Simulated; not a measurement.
# B3LYP/6-31G(d) (Cartesian functions) run of NOF (nitrosyl fluoride)

Aim: the vertical ionisation energy of NOF (nitrosyl fluoride) at B3LYP/6-31G* (Cartesian functions), from 2 runs. 

Program for the calculation: unnamed code.

## (1) The system as given

NOF: 3 atoms, total charge 0, spin state singlet. SMILES: `O=NF`. The shape is that of a PBE0-D4/def2-TZVP optimisation.

Bond lengths: O1–N2 1.127 Å, N2–F3 1.483 Å. Angles: O1–N2–F3 110.4°.

## (2) A single-point energy at B3LYP/6-31G(d) (Cartesian functions)

run.yaml reads:

```yaml
basis:
  gaussian: {orbitals: "6-31G*"}
crystal:
  periodic: [false, false, false]
  atoms:
    - {symbol: O, position_ang: [0.868350, 0.242970, 0.504740]}
    - {symbol: N, position_ang: [0.148930, -0.482540, 0.029910]}
    - {symbol: F, position_ang: [-1.017290, 0.239580, -0.534650]}
hamiltonian: {xc: {name: B3LYP}}
accuracy: high
output: {orbitals: {seedname: orbitals}}
```

Command:

```sh
$ dft run run.yaml --threads 1 --pin off --max-ram 3480MiB --events-out events.jsonl --progress --plain --runs-dir runs
```

The log of the run:

```text
Warning: RAYON_NUM_THREADS=1 ignored (pool sized by the plan → 1); use --threads N
Functional definition: B3LYP
  name "B3LYP"
  parameter a0 = 0.2
  parameter ax = 0.72
  parameter ac = 0.81
  exchange = (1 - a0 - ax)*slater_x + ax*b88_x + a0*exact_x
  correlation = (1 - ac)*vwn_rpa_c + ac*lyp_c
848 factors; integrals over basis functions are off by at most 2.6e-9 eV
mean field evaluation 1: about -6248.6880 eV, gradient 3.5e1 eV
mean field evaluation 2: about -6242.9348 eV, gradient 7.0e1 eV
mean field evaluation 4: about -6250.4235 eV, gradient 6.5e0 eV
mean field evaluation 8: about -6250.4942 eV, gradient 1.5e-2 eV
mean field evaluation 16: about -6250.4942 eV, gradient 3.2e-7 eV
mean field -6250.49424646 eV, -229.7014268201 hartree, gradient 5.9e-8 eV, S^2 0.000000; 0 other end points of the search recorded, 0 dependent functions left out
reference -6250.49426325 eV, -229.7014274371 hartree; 12, 12 occupied and 33, 33 virtual orbitals, 848 factors
Total energy: -6250.49426325 eV, -229.7014274371 hartree
```

Run time: 1.2 s. Hardware: 1 thread of Arm Neoverse V2, shared host; peak memory 0.1 GiB.

## (3) The doublet cation at the same level

run.yaml reads:

```yaml
crystal:
  periodic: [false, false, false]
  atoms:
    - {symbol: O, position_ang: [0.868350, 0.242970, 0.504740]}
    - {symbol: N, position_ang: [0.148930, -0.482540, 0.029910]}
    - {symbol: F, position_ang: [-1.017290, 0.239580, -0.534650]}
basis:
  gaussian:
    orbitals: "6-31G*"
total_charge: 1
magnetization:
  spin_polarized: true
  initial_magnetization: 1
hamiltonian:
  xc: {name: B3LYP}
accuracy: high
output:
  orbitals: {seedname: orbitals}
```

Command:

```sh
$ dft run run.yaml --threads 1 --pin off --max-ram 3480MiB --events-out events.jsonl --progress --plain --runs-dir runs
```

The log of the run (excerpt; [...] marks lines left out):

```text
Warning: RAYON_NUM_THREADS=1 ignored (pool sized by the plan → 1); use --threads N
[... 7 set-up lines as earlier in the session ...]
847 factors; integrals over basis functions are off by at most 2.6e-9 eV
mean field evaluation 1: about -6232.1969 eV, gradient 4.2e1 eV
mean field evaluation 2: about -6161.0145 eV, gradient 1.4e2 eV
mean field evaluation 4: about -6236.2721 eV, gradient 2.0e1 eV
mean field evaluation 8: about -6237.6713 eV, gradient 8.4e-1 eV
mean field evaluation 16: about -6237.6779 eV, gradient 5.7e-3 eV
mean field evaluation 32: about -6237.6779 eV, gradient 1.0e-7 eV
mean field -6237.67789590 eV, -229.2304346246 hartree, gradient 1.0e-7 eV, S^2 0.764683; 3 other end points of the search recorded, 0 dependent functions left out
reference -6237.67791267 eV, -229.2304352405 hartree; 12, 11 occupied and 33, 34 virtual orbitals, 847 factors
Total energy: -6237.67791267 eV, -229.2304352405 hartree
```

Run time: 3.6 s. Hardware: 1 thread of Arm Neoverse V2, shared host; peak memory 0.14 GiB.

## (4) Summary of results

At B3LYP/6-31G* (Cartesian functions):

```
                                          quantity          value
                         singlet NOF: total energy  -229.70143 Eh
                          singlet NOF: HOMO energy       -9.05 eV
                          singlet NOF: LUMO energy       -3.17 eV
                        singlet NOF: HOMO–LUMO gap        5.89 eV
                      doublet cation: total energy  -229.23044 Eh
doublet cation: HOMO energy (highest over α and β)      -20.74 eV
 doublet cation: LUMO energy (lowest over α and β)      -16.57 eV
                              doublet cation: ⟨S²⟩          0.765
vertical ionisation energy (to the doublet cation)      12.816 eV
```

**Reading.** Removing an electron at fixed nuclei costs 12.82 eV (1237 kJ/mol). The negative HOMO energy of the first species, 9.05 eV, lies 3.76 eV below that difference.
